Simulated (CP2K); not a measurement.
**C2H4Al− (SMILES C#[C][AlH3-]) at PBE-D2/ccGRB-T (core potential, ngrids 4)**

What is the energy difference between two shapes of C2H4Al− at PBE-D2/ccGRB-T (core potential, ngrids 4)? 

Program for the calculation: CP2K 2026.2.

### Step 1. Starting point

The species is C2H4Al− (7 atoms), meant as a singlet with charge -1. As SMILES, `C#[C][AlH3-]`. Geometry: a GFN2-xTB relaxation, a rough one for these elements and not checked as a minimum.

Bond lengths: C1–C2 1.212 Å, C2–Al3 2.015 Å, C1–H4 1.062 Å, Al3–H5 1.624 Å, Al3–H6 1.624 Å, Al3–H7 1.624 Å. Angles: C1–C2–Al3 179.0°, C2–C1–H4 179.4°, C2–Al3–H5 109.9°, C2–Al3–H6 109.8°, C2–Al3–H7 109.8°, H5–Al3–H6 109.1°, H5–Al3–H7 109.2°, H6–Al3–H7 109.1°.

### Step 2. Energy and gradient at PBE-D2/ccGRB-T (core potential, ngrids 4)

File run.inp:

```
&GLOBAL
  PROJECT_NAME run
  RUN_TYPE ENERGY_FORCE
  PRINT_LEVEL MEDIUM
&END GLOBAL
&FORCE_EVAL
  METHOD QUICKSTEP
  &DFT
    BASIS_SET_FILE_NAME BASIS_ccGRB_UZH
    POTENTIAL_FILE_NAME POTENTIAL_UZH
    CHARGE -1
    MULTIPLICITY 1
    # Quickstep
    &QS
      METHOD GAPW_XC
      EPS_DEFAULT 1.0E-10
    &END QS
    &MGRID
      CUTOFF 280
      REL_CUTOFF 40
      NGRIDS 4
    &END MGRID
    # cluster boundary conditions
    &POISSON
      PERIODIC NONE
      POISSON_SOLVER WAVELET
    &END POISSON
    &SCF
      SCF_GUESS ATOMIC
      EPS_SCF 1.0E-06
      MAX_SCF 150
      ADDED_MOS 3
      &DIAGONALIZATION
        ALGORITHM STANDARD
      &END DIAGONALIZATION
      &MIXING
        METHOD DIRECT_P_MIXING
        ALPHA 0.4
      &END MIXING
    &END SCF
    # functional
    &XC
      &XC_FUNCTIONAL
        &GGA_X_PBE
        &END GGA_X_PBE
        &GGA_C_PBE
        &END GGA_C_PBE
      &END XC_FUNCTIONAL
      &VDW_POTENTIAL
        POTENTIAL_TYPE PAIR_POTENTIAL
        &PAIR_POTENTIAL
          TYPE DFTD2
          REFERENCE_FUNCTIONAL PBE
          R_CUTOFF 15
        &END PAIR_POTENTIAL
      &END VDW_POTENTIAL
    &END XC
    # extra output
    &PRINT
      &MOMENTS
        PERIODIC F
        REFERENCE COM
        MAX_MOMENT 1
      &END MOMENTS
      &MO ON
        ENERGIES T
        OCCUPATION_NUMBERS T
        NDIGITS 6
        &EACH
          QS_SCF 0
        &END EACH
        ADD_LAST NUMERIC
      &END MO
      &HIRSHFELD OFF
      &END HIRSHFELD
    &END PRINT
  &END DFT
  &SUBSYS
    &CELL
      ABC [angstrom] 14.8 14.8 14.8
      PERIODIC NONE
    &END CELL
    &COORD
      C      6.134120     5.950345     7.613390
      C      6.653580     7.044725     7.583690
      Al     7.541630     8.853565     7.555740
      H      5.669380     4.995545     7.637430
      H      7.334560     9.547475     6.102560
      H      6.886940     9.804455     8.697440
      H      9.130620     8.689895     7.846310
    &END COORD
    &KIND C
      BASIS_SET ccGRB-T-q4
      POTENTIAL GTH-SCAN-q4
    &END KIND
    &KIND Al
      BASIS_SET ccGRB-T-q3
      POTENTIAL GTH-SCAN-q3
    &END KIND
    &KIND H
      BASIS_SET ccGRB-T-q1
      POTENTIAL GTH-SCAN-q1
    &END KIND
  &END SUBSYS
  &PRINT
    &FORCES ON
    &END FORCES
  &END PRINT
&END FORCE_EVAL
```

The run is started by

```sh
$ OMP_NUM_THREADS=1 cp2k.psmp run.inp > run.out
```

Log:

```text
CP2K| version string:                                       CP2K version 2026.2
[...]
 GLOBAL| Method name                                                        CP2K
[...]
 GLOBAL| Run type                                                   ENERGY_FORCE
[...]
 DFT| Spin restricted Kohn-Sham (RKS) calculation                            RKS
 DFT| Multiplicity                                                             1
[...]
 DFT| Charge                                                                  -1
[...]
 FUNCTIONAL| GGA_X_PBE:
[...]
 FUNCTIONAL| GGA_C_PBE:
[...]
 QS| Method:                                                             GAPW_XC
[...]
 QS| Density cutoff [a.u.]:                                                140.0
[...]
 QS| Relative density cutoff [a.u.]:                                        20.0
[...]
                             - Atoms:                                          7
[...]
                             - Spherical basis functions:                    143
[...]
 Number of electrons:                                                         16
[...]
     1 P_Mix/Diag. 0.40E+00    3.8     1.17364933       -15.4170546804 -1.54E+01
[...]
    14 DIIS/Diag.  0.10E-06    3.5     0.00000015       -15.7513000000 -1.64E-11
  *** SCF run converged in    14 steps ***
[...]
  Overlap energy of the core charge distribution:               0.00000994053797
  Self energy of the core charge distribution:                -38.21102260246492
  Core Hamiltonian energy:                                     11.34739604966263
  Hartree energy:                                              16.84773815803860
  Exchange-correlation energy:                                 -5.66287840075488
  Dispersion energy:                                           -0.00211218525710
[...]
                     Mulliken Population Analysis
 #  Atom  Element  Kind  Atomic population                           Net charge
       1     C        1          4.421528                             -0.421528
       2     C        1          3.873949                              0.126051
       3     Al       2          2.714230                              0.285770
       4     H        3          0.975156                              0.024844
       5     H        3          1.338739                             -0.338739
       6     H        3          1.338377                             -0.338377
       7     H        3          1.338021                             -0.338021
 # Total charge                             16.000000                 -1.000000
[...]
  Dipole moment [Debye]
    X= -0.1876393E+01 Y= -0.3849545E+01 Z=  0.7340870E-01  Total=      4.2831340
 ENERGY| Total FORCE_EVAL ( QS ) energy [hartree]            -15.751300000027380
 FORCES| Atomic forces [hartree/bohr]
 FORCES|   Atom     x               y               z               |f|
 FORCES|      1 -1.03055639E-02 -2.06680517E-02  3.93379704E-04   2.30982198E-02
 FORCES|      2  1.70096136E-02  3.44483170E-02 -5.42372189E-04   3.84227494E-02
 FORCES|      3 -2.01344911E-03 -3.71975027E-03 -3.75379380E-05   4.22988516E-03
 FORCES|      4 -3.86904701E-03 -8.36611593E-03  2.37761191E-04   9.22051793E-03
 FORCES|      5 -1.15456283E-03 -1.56479346E-04 -3.12001483E-03   3.33046448E-03
 FORCES|      6 -2.21530899E-03  4.87405245E-04  2.48611662E-03   3.36540245E-03
 FORCES|      7  2.56559170E-03 -1.91551304E-03  6.17724784E-04   3.26083347E-03
 FORCES| Sum     1.72734220E-05  1.09811981E-04  3.50573422E-05
 FORCES| Total atomic force                                       1.16559253E-04
[...]
```

Run time: 55 s. Hardware: 1 thread of Arm Neoverse V1, shared host; peak memory 1.3 GiB.

### Step 3. The distorted shape, same level

File qs.inp:

```
&global
    project_name qs
    run_type ENERGY_FORCE
    print_level MEDIUM
&end

&force_eval
    method QS
    &dft
        basis_set_file_name BASIS_ccGRB_UZH
        potential_file_name POTENTIAL_UZH
        charge -1
        multiplicity 1
        &qs
            method GAPW_XC
            eps_default 1.0E-10
        &end
        &mgrid
            cutoff 280
            rel_cutoff 40
            ngrids 4
        &end
        &poisson
            periodic NONE
            poisson_solver WAVELET
        &end
        &scf
            scf_guess ATOMIC
            eps_scf 1.0E-06
            max_scf 150
            added_mos 3
            &diagonalization
                algorithm STANDARD
            &end
            &mixing
                method DIRECT_P_MIXING
                alpha 0.4
            &end
        &end
        &xc
            &xc_functional
                &gga_x_pbe
                &end
                &gga_c_pbe
                &end
            &end
            &vdw_potential
                potential_type PAIR_POTENTIAL
                &pair_potential
                    type DFTD2
                    reference_functional PBE
                    r_cutoff 15
                &end
            &end
        &end
        &print
            &moments
                periodic F
                reference COM
                max_moment 1
            &end
            &mo ON
                energies T
                occupation_numbers T
                ndigits 6
                &each
                    qs_scf 0
                &end
                add_last NUMERIC
            &end
            &hirshfeld OFF
            &end
        &end
    &end
    &subsys
        &cell
            abc [angstrom] 14.7 14.7 14.7
            periodic NONE
        &end
        &coord
            C      6.189456     5.861889     7.720069
            C      6.652446     6.973874     7.509635
            Al     7.406342     8.845819     7.543934
            H      5.685294     4.989157     7.592246
            H      7.332344     9.381145     6.078731
            H      6.963210     9.710843     8.621269
            H      9.014706     8.654343     7.922944
        &end
        &kind C
            basis_set ccGRB-T-q4
            potential GTH-SCAN-q4
        &end
        &kind Al
            basis_set ccGRB-T-q3
            potential GTH-SCAN-q3
        &end
        &kind H
            basis_set ccGRB-T-q1
            potential GTH-SCAN-q1
        &end
    &end
    &print
        &forces ON
        &end
    &end
&end
```

The run is started by

```sh
$ OMP_NUM_THREADS=1 cp2k.psmp qs.inp > qs.out
```

Log:

```text
CP2K| version string:                                       CP2K version 2026.2
[...]
 GLOBAL| Method name                                                        CP2K
[...]
 GLOBAL| Run type                                                   ENERGY_FORCE
[...]
 DFT| Spin restricted Kohn-Sham (RKS) calculation                            RKS
 DFT| Multiplicity                                                             1
[...]
 DFT| Charge                                                                  -1
[...]
 FUNCTIONAL| GGA_X_PBE:
[...]
 FUNCTIONAL| GGA_C_PBE:
[...]
 QS| Method:                                                             GAPW_XC
[...]
 QS| Density cutoff [a.u.]:                                                140.0
[...]
 QS| Relative density cutoff [a.u.]:                                        20.0
[...]
                             - Atoms:                                          7
[...]
                             - Spherical basis functions:                    143
[...]
 Number of electrons:                                                         16
[...]
     1 P_Mix/Diag. 0.40E+00    3.8     1.13179713       -15.4200331338 -1.54E+01
[...]
    14 DIIS/Diag.  0.46E-06    3.5     0.00000042       -15.7342705098 -9.09E-12
  *** SCF run converged in    14 steps ***
[...]
  Overlap energy of the core charge distribution:               0.00000932455082
  Self energy of the core charge distribution:                -38.21102260246492
  Core Hamiltonian energy:                                     11.46512835958410
  Hartree energy:                                              16.78571790811603
  Exchange-correlation energy:                                 -5.70072423830801
  Dispersion energy:                                           -0.00225987198078
[...]
                     Mulliken Population Analysis
 #  Atom  Element  Kind  Atomic population                           Net charge
       1     C        1          4.459777                             -0.459777
       2     C        1          3.884065                              0.115935
       3     Al       2          2.690618                              0.309382
       4     H        3          0.964723                              0.035277
       5     H        3          1.342919                             -0.342919
       6     H        3          1.311642                             -0.311642
       7     H        3          1.346255                             -0.346255
 # Total charge                             16.000000                 -1.000000
[...]
  Dipole moment [Debye]
    X= -0.2633865E+01 Y= -0.3060239E+01 Z=  0.1360139E-01  Total=      4.0376345
 ENERGY| Total FORCE_EVAL ( QS ) energy [hartree]            -15.734270509847802
 FORCES| Atomic forces [hartree/bohr]
 FORCES|   Atom     x               y               z               |f|
 FORCES|      1  1.46084404E-02  3.03475048E-02 -4.38682137E-03   3.39650081E-02
 FORCES|      2  6.00594859E-03  2.22401682E-02  9.79856289E-03   2.50341434E-02
 FORCES|      3  3.20903865E-02 -4.33103860E-02 -2.34115345E-02   5.87680388E-02
 FORCES|      4 -2.30694068E-02 -4.64835744E-02 -7.97546509E-04   5.18994826E-02
 FORCES|      5 -4.38635495E-03  8.50328177E-03 -1.48651138E-02   1.76781651E-02
 FORCES|      6 -2.48755593E-02  2.98208326E-02  3.60225206E-02   5.29688351E-02
 FORCES|      7 -3.95574164E-04 -1.16649932E-03 -2.40668629E-03   2.70357883E-03
 FORCES| Sum    -2.21196923E-05 -4.86723011E-05 -4.66190217E-05
 FORCES| Total atomic force                                       7.09338203E-05
[...]
```

Wall time 55 s (1 thread of Arm Neoverse V1, shared host); peak memory 1.3 GiB.

### Step 4. What came out

At PBE-D2/ccGRB-T (core potential, ngrids 4):

| quantity | value |
| --- | --- |
| first shape: total energy | -15.75130 Eh |
| first shape: HOMO energy | -1.30 eV |
| first shape: LUMO energy | 4.33 eV |
| first shape: HOMO–LUMO gap (to an unbound level, set by the basis) | 5.63 eV |
| first shape: dispersion energy | -5.55 kJ/mol |
| first shape: largest force on an atom | 1.976 eV/Å |
| distorted shape: total energy | -15.73427 Eh |
| distorted shape: HOMO energy | -0.94 eV |
| distorted shape: LUMO energy | 4.13 eV |
| distorted shape: HOMO–LUMO gap (to an unbound level, set by the basis) | 5.07 eV |
| distorted shape: dispersion energy | -5.93 kJ/mol |
| distorted shape: largest force on an atom | 3.022 eV/Å |
| energy change with the atoms displaced | 0.463 eV |

In words: With the atoms displaced the energy rises by 0.46 eV (44.7 kJ/mol). The first shape isn't relaxed at this level, so the change isn't measured from a minimum. The largest force (first shape) is 1.98 eV/Å: the shape isn't a stationary point for this species at this level.
